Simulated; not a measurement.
An input meant for B₃H₉⁻ (charge -1, doublet).

```yaml
crystal:
  periodic: [true, true, true]
  atoms:
    - {symbol: B, position_ang: [0.112440, 0.772773, -0.786817]}
    - {symbol: H, position_ang: [1.090355, 1.445896, -0.695463]}
    - {symbol: H, position_ang: [-0.620192, 1.023329, -1.719734]}
    - {symbol: H, position_ang: [-0.915787, 1.012483, -0.002228]}
    - {symbol: B, position_ang: [-0.437026, 0.279626, 0.979765]}
    - {symbol: H, position_ang: [-1.580082, 0.160627, 1.365849]}
    - {symbol: H, position_ang: [0.328133, 0.763284, 1.753313]}
    - {symbol: H, position_ang: [-0.431971, -1.022559, 0.798028]}
    - {symbol: B, position_ang: [0.516112, -0.976679, -0.112344]}
    - {symbol: H, position_ang: [1.654668, -0.993920, 0.235876]}
    - {symbol: H, position_ang: [0.073358, -2.020839, -0.540903]}
    - {symbol: H, position_ang: [0.209994, -0.444011, -1.275331]}
basis:
  gaussian: {orbitals: def2-SVP, fitting: {mean_field: def2-universal-jkfit}, final_grid: {core_spheres: 20, valence_spheres: 16, degree: 47}}
total_charge: -1
magnetization: {spin_polarized: true, initial_magnetization: 1}
hamiltonian: {xc: {name: PBEsol}, dispersion: d4}
scf: {omitted_lower_state_checks: [starts]}
output: {forces: true}
```

```sh
$ dft run in.yaml --threads 4 --pin off --events-out ev --progress --plain --max-ram 3916MiB
```

Output, abridged:

```
Error: YAML parse error: error: line 2 column 3: crystal: missing field `lattice` (a structure is typed as `lattice` and `atoms`, a molecule's as `atoms` in Å alone, or read from a run's directory, `checkpoint`)
 --> <input>:2:3
1 | crystal:
2 |   periodic: [true, true, true]
3 |   atoms:
4 |     - {symbol: B, position_ang: [0.112440, 0.772773, -0.786817]}
```

What is wrong with this run?

The species is marked periodic without a cell. The program refused the input.

Time and hardware: the calculation behind this (12 atoms in its input) lasted 0.05 s of wall time on 4 threads of Arm Neoverse V1. The host was shared with other jobs. The program was a development build.
